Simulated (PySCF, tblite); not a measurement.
# C4H5NS: protonation, NMR shifts, part 4 of 4

tblite 0.8.0 and PySCF 2.14.0. Atoms count from 0.

## (30) Protonation: wB97X-D3(BJ)/def2-TZVP

This step combines the energies above: geometries from PBE0-D3(BJ)/def2-SVP, zero-point and thermal terms from PBE0-D3(BJ)/def2-SVP.

The job: settings as JSON, then the geometry in Å.

```
{"job": {"kind": "pa", "geom": {"xc": "PBE0", "basis": "def2-SVP", "d3": "d3bj", "grid": 1}, "hess": 1, "level": {"xc": "wB97X", "basis": "def2-TZVP", "d3": "d3bj", "solvents": ["dichloromethane", "toluene"]}}, "charge": 0, "multiplicity": 1}
C      1.954225     0.008782     0.126213
C      0.468485     0.022553     0.018976
N     -0.310290    -0.935074     0.424001
C     -1.624337    -0.645950     0.193598
C     -1.871926     0.558963    -0.402214
S     -0.385297     1.372075    -0.688221
H      2.253740    -0.929652     0.609973
H      2.325706     0.853253     0.726705
H      2.432129     0.066187    -0.863898
H     -2.394857    -1.362608     0.483803
H     -2.828799     0.998562    -0.678434
```

Output (the driver's rows laid out field by field):

```text
protonation site by site, wB97X-D3(BJ)/def2-TZVP // PBE0-D3(BJ)/def2-SVP

row 1
  formula                 C4H6NS
  charge                  1
  multiplicity            1
  smiles                  Cc1[nH]cc[s+]1
  kept                    yes
  pieces                  1
  point_group             C1
  atom                    2
  element                 N
  electronic              968.68
  enthalpy                939.45
  free_energy             907.76
  solution                dichloromethane 1106.79, toluene 1038.16
  share_gas               1.0
  share_solution          dichloromethane 1.0, toluene 1.0

row 2
  formula                 C4H6NS
  charge                  1
  multiplicity            1
  smiles                  CC1=[S+]CC=N1
  kept                    yes
  pieces                  1
  point_group             Cs
  atom                    4
  element                 C
  electronic              851.37
  enthalpy                829.6
  free_energy             797.99
  solution                dichloromethane 998.93, toluene 929.38
  share_gas               5.877e-20
  share_solution          dichloromethane 1.27e-19, toluene 8.761e-20

row 3
  formula                 C4H6NS
  charge                  1
  multiplicity            1
  smiles                  Cc1ncc[sH+]1
  kept                    yes
  pieces                  1
  point_group             C1
  atom                    5
  element                 S
  electronic              745.96
  enthalpy                729.74
  free_energy             700.12
  solution                dichloromethane 906.16, toluene 833.83
  share_gas               4.198e-37
  share_solution          dichloromethane 7.098e-36, toluene 1.596e-36
```


Energy given off on adding a proton (kJ/mol, gas phase, 298 K for the thermal columns):

```
site         product  electronic  enthalpy  free energy
  N2  Cc1[nH]cc[s+]1       968.7     939.5        907.8
  C4   CC1=[S+]CC=N1       851.4     829.6        798.0
  S5    Cc1ncc[sH+]1       746.0     729.7        700.1
```

Free energies in a continuum (kJ/mol, same sign; the bare proton is left unsolvated, so these are no solution acidities or basicities): dichloromethane: N2 1106.8, C4 998.9, S5 906.2; toluene: N2 1038.2, C4 929.4, S5 833.8.

## (31) NMR shifts: GIAO PBE0/pcSseg-1

Settings changed since step 30:

```diff
@@ -1,2 +1,2 @@
-{"job": {"kind": "pa", "geom": {"xc": "PBE0", "basis": "def2-SVP", "d3": "d3bj", "grid": 1}, "hess": 1, "level": {"xc": "wB97X", "basis": "def2-TZVP", "d3": "d3bj", "solvents": ["dichloromethane", "toluene"]}}, "charge": 0, "multiplicity": 1}
+{"job": {"kind": "nmr", "xc": "PBE0", "basis": "pcSseg-1", "pop": false}, "charge": 0, "multiplicity": 1}
 C      1.954225     0.008782     0.126213
```

Method: GIAO PBE0/pcSseg-1 NMR shielding, non-relativistic, gas phase.

The log of the run:

```text
coarse grid: 10136 points
cycle   1  E = -607.8727731990  dE =  9.929e-01  |g| = 3.572e-01  |ddm| = 3.246e+00
cycle   2  E = -607.8261495513  dE =  4.662e-02  |g| = 5.775e-01  |ddm| = 9.307e-01
cycle   3  E = -607.9030872508  dE = -7.694e-02  |g| = 1.016e-01  |ddm| = 6.544e-01
cycle   4  E = -607.9054515722  dE = -2.364e-03  |g| = 3.008e-02  |ddm| = 1.113e-01
cycle   5  E = -607.9056465148  dE = -1.949e-04  |g| = 1.085e-02  |ddm| = 3.397e-02
cycle   6  E = -607.9056727889  dE = -2.627e-05  |g| = 4.238e-03  |ddm| = 1.290e-02
cycle   7  E = -607.9056773814  dE = -4.593e-06  |g| = 1.180e-03  |ddm| = 4.943e-03
final grid: 94432 points
cycle   8  E = -607.9424716679  dE = -1.176e-05  |g| = 9.674e-03  |ddm| = 2.427e-02
cycle   9  E = -607.9424309217  dE =  4.075e-05  |g| = 1.548e-02  |ddm| = 2.617e-02
cycle  10  E = -607.9424944597  dE = -6.354e-05  |g| = 2.410e-03  |ddm| = 1.869e-02
cycle  11  E = -607.9424959306  dE = -1.471e-06  |g| = 3.008e-04  |ddm| = 2.317e-03
cycle  12  E = -607.9424959511  dE = -2.049e-08  |g| = 9.822e-05  |ddm| = 3.895e-04
cycle  13  E = -607.9424959532  dE = -2.108e-09  |g| = 2.740e-05  |ddm| = 8.870e-05
cycle  14  E = -607.9424959534  dE = -1.749e-10  |g| = 9.523e-06  |ddm| = 3.778e-05
converged SCF energy = -607.9424959534

GIAO shielding tensors (ppm)
atom      isotropic    diamagn.    paramagn.     s11        s22        s33       span
  0 C      163.175     245.866     -82.691    146.806    152.539    190.180     43.374
  1 C       13.818     261.085    -247.267    -53.833      1.956     93.329    147.162
  2 N      -92.053     328.324    -420.376   -358.840   -116.689    199.371    558.211
  3 C       38.468     251.604    -213.136    -38.859     45.051    109.211    148.070
  4 C       57.041     263.473    -206.432    -32.797     69.207    134.713    167.510
  5 S      236.426    1057.569    -821.143     -1.855    315.836    395.297    397.151
  6 H       28.334      27.967       0.367     23.468     27.187     34.348     10.880
  7 H       28.583      27.805       0.778     24.069     27.379     34.302     10.233
  8 H       28.581      27.782       0.799     24.103     27.311     34.328     10.225
  9 H       23.671      29.535      -5.864     20.268     23.194     27.551      7.283
 10 H       24.216      30.621      -6.405     21.662     24.268     26.717      5.055
```

It took 9 s on 1 thread of Arm Neoverse V1, shared host; peak memory 0.7 GiB.

Shifts follow as δ = σ(reference) − σ, with reference shieldings (ppm) from runs at the same level and on the same kind of geometry: 1H TMS 31.27, 13C TMS 184.4, 15N NH3 265.7, 33S CS2 496. The references are single molecules in the gas phase, so shifts against H2O, NH3, PH3, H3PO4 or CFCl3 are not on the usual liquid scales and can be off by tens of ppm. Atoms listed in one row are averaged.

```
     atoms                                          environment  σ (ppm)  δ (ppm)  δ scaled to CDCl3
        C1  substituted aromatic carbon next to a ring nitrogen     13.8    170.6              161.6
        C3                  aromatic CH next to a ring nitrogen     38.5    145.9              141.2
        C4                  aromatic CH next to the ring sulfur     57.0    127.4              119.6
        C0                    methyl carbon on an aromatic ring    163.2     21.2               20.1
        H9   hydrogen on an aromatic CH next to a ring nitrogen    23.67     7.60               7.41
       H10   hydrogen on an aromatic CH next to the ring sulfur    24.22     7.05               6.90
H6, H7, H8      hydrogen on a methyl carbon on an aromatic ring    28.50     2.77               2.84
        N2                   pyridine-type nitrogen of an azole    -92.1    357.7                  –
        S5                                 aromatic ring sulfur      236      259                  –
```

The scaled column applies a straight-line fit of computed shieldings to shifts measured in CDCl3, with any fitted terms for Cl, Br or S neighbours (root-mean-square error 0.21 ppm for H, 2.0 ppm for C).

Ring of atoms C1, N2, C3, C4, S5: NICS(0) -12.2, NICS(1) -11.6, NICS(1)zz -27.2 ppm (means of both faces).

## (32) NMR shifts (C4H6NS+, Cc1[nH]cc[s+]1): GIAO PBE0/pcSseg-1

The job: settings as JSON, then the geometry in Å.

```
{"job": {"kind": "nmr", "xc": "PBE0", "basis": "pcSseg-1", "pop": false}, "charge": 1, "multiplicity": 1}
C      1.970796    -0.032261     0.066535
C      0.497888     0.062853    -0.040293
N     -0.364038    -0.643711     0.688798
C     -1.695750    -0.390777     0.460219
C     -1.865081     0.559124    -0.493763
S     -0.343121     1.107280    -1.078826
H      2.293070    -1.084578     0.066382
H      2.315444     0.436479     1.003449
H      2.458297     0.481821    -0.770797
H     -2.463128    -0.930732     1.013796
H     -2.801488     0.958289    -0.882482
H     -0.048516    -1.330912     1.373106
```

Level: GIAO PBE0/pcSseg-1 NMR shielding, non-relativistic, gas phase.

The log of the run:

```text
coarse grid: 10752 points
cycle   1  E = -608.2367687985  dE =  1.355e+00  |g| = 3.356e-01  |ddm| = 3.311e+00
cycle   2  E = -608.2033862387  dE =  3.338e-02  |g| = 5.056e-01  |ddm| = 8.514e-01
cycle   3  E = -608.2658184533  dE = -6.243e-02  |g| = 9.739e-02  |ddm| = 4.766e-01
cycle   4  E = -608.2680093630  dE = -2.191e-03  |g| = 3.356e-02  |ddm| = 1.172e-01
cycle   5  E = -608.2682996074  dE = -2.902e-04  |g| = 7.399e-03  |ddm| = 3.430e-02
cycle   6  E = -608.2683099143  dE = -1.031e-05  |g| = 2.772e-03  |ddm| = 6.160e-03
cycle   7  E = -608.2683115663  dE = -1.652e-06  |g| = 4.057e-04  |ddm| = 2.189e-03
final grid: 99808 points
cycle   8  E = -608.3040031310  dE = -1.630e-05  |g| = 9.326e-03  |ddm| = 2.342e-02
cycle   9  E = -608.3039738474  dE =  2.928e-05  |g| = 1.406e-02  |ddm| = 2.197e-02
cycle  10  E = -608.3040242253  dE = -5.038e-05  |g| = 1.812e-03  |ddm| = 1.528e-02
cycle  11  E = -608.3040250699  dE = -8.447e-07  |g| = 3.251e-04  |ddm| = 1.710e-03
cycle  12  E = -608.3040250942  dE = -2.433e-08  |g| = 1.228e-04  |ddm| = 4.147e-04
cycle  13  E = -608.3040250975  dE = -3.306e-09  |g| = 4.142e-05  |ddm| = 1.211e-04
cycle  14  E = -608.3040250980  dE = -4.115e-10  |g| = 1.894e-05  |ddm| = 5.269e-05
converged SCF energy = -608.3040250980

GIAO shielding tensors (ppm)
atom      isotropic    diamagn.    paramagn.     s11        s22        s33       span
  0 C      166.971     244.846     -77.875    145.588    166.605    188.720     43.132
  1 C        1.276     262.982    -261.705    -93.284    -23.097    120.210    213.494
  2 N       46.754     329.313    -282.560    -62.566     43.478    159.349    221.914
  3 C       46.373     251.080    -204.707    -40.578     49.772    129.925    170.503
  4 C       49.196     263.609    -214.413    -35.536     37.065    146.060    181.596
  5 S      201.690    1056.656    -854.966      8.855    186.722    409.493    400.637
  6 H       28.042      26.538       1.504     22.983     26.194     34.948     11.965
  7 H       28.012      25.970       2.042     23.720     25.076     35.242     11.522
  8 H       27.823      26.552       1.270     22.296     27.310     33.863     11.566
  9 H       23.152      27.326      -4.173     19.054     24.035     26.369      7.315
 10 H       23.220      28.579      -5.359     19.990     23.296     26.374      6.385
 11 H       21.634      31.879     -10.245     15.358     22.766     26.778     11.420
```

Wall time 10 s (1 thread of Arm Neoverse V1, shared host); peak memory 0.73 GiB.

The references, computed at this level on geometries of the same kind, shield at (ppm): 1H TMS 31.27, 13C TMS 184.4, 15N NH3 265.7, 33S CS2 496. Their shielding less the atom's gives the shift. The references are single molecules in the gas phase, so shifts against H2O, NH3, PH3, H3PO4 or CFCl3 are not on the usual liquid scales and can be off by tens of ppm. Atoms listed in one row are averaged.

```
     atoms                           environment  σ (ppm)  δ (ppm)
        C1              carbon bonded to C, N, S      1.3    183.1
        C3              carbon bonded to C, N, H     46.4    138.0
        C4              carbon bonded to C, S, H     49.2    135.2
        C0               carbon bonded to C, 3 H    167.0     17.4
       H11  hydrogen on a nitrogen bonded to 2 C    21.63     9.63
        H9   hydrogen on a carbon bonded to C, N    23.15     8.11
       H10   hydrogen on a carbon bonded to C, S    23.22     8.05
H6, H7, H8      hydrogen on a carbon bonded to C    27.96     3.31
        N2             nitrogen bonded to 2 C, H     46.8    218.9
        S5                  sulfur bonded to 2 C      202      294
```

Ring of atoms C1, N2, C3, C4, S5: NICS(0) -13.3, NICS(1) -11.1, NICS(1)zz -26.5 ppm (means of both faces).

## (33) NMR shifts (C4H6NS+, CC1=[S+]CC=N1): GIAO PBE0/pcSseg-1

The job: settings as JSON, then the geometry in Å.

```
{"job": {"kind": "nmr", "xc": "PBE0", "basis": "pcSseg-1", "pop": false}, "charge": 1, "multiplicity": 1}
C      1.969215     0.003720     0.056296
C      0.509873     0.115596     0.035968
N     -0.277404    -0.990087     0.167757
C     -1.531902    -0.685459     0.122201
C     -1.884038     0.741445    -0.055773
S     -0.302839     1.590061    -0.151536
H      2.264057    -0.498738     0.994800
H      2.485940     0.964471    -0.045914
H      2.272375    -0.686301    -0.751748
H     -2.300513    -1.463792     0.212760
H     -2.477816     0.913436    -0.974270
H     -2.487982     1.129939     0.786914
```

Level: GIAO PBE0/pcSseg-1 NMR shielding, non-relativistic, gas phase.

The log of the run:

```text
coarse grid: 10752 points
cycle   1  E = -608.1811742689  dE =  1.236e+00  |g| = 4.084e-01  |ddm| = 3.263e+00
cycle   2  E = -608.1534738124  dE =  2.770e-02  |g| = 5.581e-01  |ddm| = 9.092e-01
cycle   3  E = -608.2214112715  dE = -6.794e-02  |g| = 6.655e-02  |ddm| = 4.518e-01
cycle   4  E = -608.2221374528  dE = -7.262e-04  |g| = 3.117e-02  |ddm| = 7.630e-02
cycle   5  E = -608.2223632947  dE = -2.258e-04  |g| = 6.588e-03  |ddm| = 3.302e-02
cycle   6  E = -608.2223727336  dE = -9.439e-06  |g| = 3.219e-03  |ddm| = 8.667e-03
cycle   7  E = -608.2223752978  dE = -2.564e-06  |g| = 6.535e-04  |ddm| = 2.959e-03
final grid: 99808 points
cycle   8  E = -608.2585997695  dE = -1.301e-05  |g| = 9.915e-03  |ddm| = 2.724e-02
cycle   9  E = -608.2585445145  dE =  5.525e-05  |g| = 1.708e-02  |ddm| = 2.651e-02
cycle  10  E = -608.2586249389  dE = -8.042e-05  |g| = 2.075e-03  |ddm| = 1.899e-02
cycle  11  E = -608.2586260280  dE = -1.089e-06  |g| = 3.616e-04  |ddm| = 1.913e-03
cycle  12  E = -608.2586260582  dE = -3.017e-08  |g| = 1.414e-04  |ddm| = 4.870e-04
cycle  13  E = -608.2586260630  dE = -4.833e-09  |g| = 3.760e-05  |ddm| = 1.274e-04
cycle  14  E = -608.2586260633  dE = -3.258e-10  |g| = 9.212e-06  |ddm| = 3.858e-05
converged SCF energy = -608.2586260633

GIAO shielding tensors (ppm)
atom      isotropic    diamagn.    paramagn.     s11        s22        s33       span
  0 C      151.007     246.058     -95.052    119.424    160.222    173.373     53.950
  1 C      -72.796     265.285    -338.081   -226.083    -69.446     77.141    303.224
  2 N     -127.860     327.745    -455.606   -439.097   -139.157    194.672    633.769
  3 C      -26.014     254.373    -280.388   -119.885    -64.510    106.352    226.237
  4 C      118.113     261.511    -143.398     97.945    107.318    149.077     51.132
  5 S      155.208    1056.246    -901.039   -199.070    241.777    422.917    621.987
  6 H       27.150      25.934       1.216     23.344     24.941     33.163      9.819
  7 H       27.320      27.078       0.241     22.775     27.598     31.586      8.810
  8 H       27.171      26.009       1.163     23.418     24.901     33.196      9.778
  9 H       21.424      27.950      -6.526     18.852     19.568     25.852      7.000
 10 H       26.041      27.628      -1.586     21.004     24.197     32.923     11.918
 11 H       26.041      27.500      -1.460     21.007     24.194     32.920     11.913
```

Run time: 10 s. Hardware: 1 thread of Arm Neoverse V1, shared host; peak memory 0.73 GiB.

The references, computed at this level on geometries of the same kind, shield at (ppm): 1H TMS 31.27, 13C TMS 184.4, 15N NH3 265.7, 33S CS2 496. Their shielding less the atom's gives the shift. The references are single molecules in the gas phase, so shifts against H2O, NH3, PH3, H3PO4 or CFCl3 are not on the usual liquid scales and can be off by tens of ppm. Atoms listed in one row are averaged.

```
     atoms                                        environment  σ (ppm)  δ (ppm)
        C1  carbon double-bonded to a heavier main-group atom    -72.8    257.2
        C3                                         C=N carbon    -26.0    210.4
        C4                                sp3 CH2 bonded to S    118.1     66.3
        C0                                      methyl carbon    151.0     33.4
        H9                           hydrogen on a C=N carbon    21.42     9.84
  H10, H11                 hydrogen on an sp3 CH2 bonded to S    26.04     5.23
H6, H7, H8                        hydrogen on a methyl carbon    27.21     4.05
        N2                                     imine nitrogen   -127.9    393.5
        S5         sulfur bonded to 2 C, in a 5-membered ring      155      340
```

Ring of atoms C1, N2, C3, C4, S5: NICS(0) -5.1, NICS(1) -8.3, NICS(1)zz -15.9 ppm (means of both faces).

## (34) Spectra of the species

The job: settings as JSON, then the geometry in Å.

```
{"job": {"kind": "pa", "geom": {"xc": "PBE0", "basis": "def2-SVP", "d3": "d3bj", "grid": 1}, "hess": 1, "level": {"xc": "wB97X", "basis": "def2-TZVP", "d3": "d3bj", "solvents": ["dichloromethane", "toluene"]}, "spectra": true}, "charge": 0, "multiplicity": 1}
C      1.954225     0.008782     0.126213
C      0.468485     0.022553     0.018976
N     -0.310290    -0.935074     0.424001
C     -1.624337    -0.645950     0.193598
C     -1.871926     0.558963    -0.402214
S     -0.385297     1.372075    -0.688221
H      2.253740    -0.929652     0.609973
H      2.325706     0.853253     0.726705
H      2.432129     0.066187    -0.863898
H     -2.394857    -1.362608     0.483803
H     -2.828799     0.998562    -0.678434
```

The log of the run:

```text
nmr Cc1nccs1 +0: GIAO PBE0/pcSseg-1 NMR shielding, non-relativistic, gas phase
nmr Cc1[nH]cc[s+]1 +1: GIAO PBE0/pcSseg-1 NMR shielding, non-relativistic, gas phase
nmr CC1=[S+]CC=N1 +1: GIAO PBE0/pcSseg-1 NMR shielding, non-relativistic, gas phase
```

Run time: 30 s. Hardware: 1 thread of Arm Neoverse V1, shared host; peak memory 0.73 GiB.

This step only lists the spectra that were run on the species above.

## (35) Results

What follows sums up all 4 parts.

| quantity | value |
| --- | --- |
| strongest single infrared mode (GFN2-xTB) | 1592 cm⁻¹, 91 km/mol |
| zero-point energy (GFN2-xTB) | 50.7 kcal/mol |
| point group | Cs |
| rotational constants (main isotopes) | 5.33, 3.28, 2.06 GHz |
| proton affinity (−ΔH), N2 (wB97X-D3(BJ)/def2-TZVP) | 939.5 kJ/mol |
| proton affinity (−ΔH), C4 (wB97X-D3(BJ)/def2-TZVP) | 829.6 kJ/mol |
| proton affinity (−ΔH), S5 (wB97X-D3(BJ)/def2-TZVP) | 729.7 kJ/mol |
| 13C shifts against TMS (PBE0/pcSseg-1) | 170.6, 145.9, 127.4, 21.2 ppm |
| 1H shifts against TMS (PBE0/pcSseg-1, means over atoms taken as alike) | 7.60, 7.05, 2.77 ppm |
| 15N shifts against NH3 (PBE0/pcSseg-1) | 357.7 ppm |
| 33S shifts against CS2 (PBE0/pcSseg-1) | 259 ppm |

In words: All 27 modes are real, so the xTB geometry is a minimum. The strongest single mode, at 1592 cm⁻¹, moves mainly C1 and N2. GFN2-xTB is a fitted tight-binding method: band positions and strengths are rough. Its intensities can rank the bands wrongly. The optimisation took 2 steps and gained 0.042 eV; among the close pairs (by a distance rule), C4–H10 changed most, from 1.071 to 1.089 Å (PBE0/def2-SVP). At wB97X-D3(BJ)/def2-TZVP the proton affinity (−ΔH) runs from 729.7 kJ/mol (S5) to 939.5 kJ/mol (N2). At PBE0/pcSseg-1: The widest tensor belongs to N2: span 558 ppm, with a paramagnetic part of -420 ppm. NICS(1)zz of -27 ppm above the planar ring from C1 marks a diatropic (aromatic) ring current.
